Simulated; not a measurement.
Rock-salt SrSe

Computed with PBEsol (PAW).

Numerical settings: plane-wave cutoff 520 eV, 10×10×10 k mesh, Fermi–Dirac smearing 0.01 eV, scalar-relativistic PAW data made under PBE.

Cell: measured lattice: a = b = c = 6.234 Å, α = β = γ = 90.00°.

| Quantity | Value |
|---|---|
| band gap | 2.08 eV |
| smallest direct gap on the k points sampled | 2.67 eV |
| direct gap at Γ | 2.85 eV |

Note: cell and atoms aren't relaxed at this level (pressure -0.8 GPa).

Spin–orbit coupling is not included.
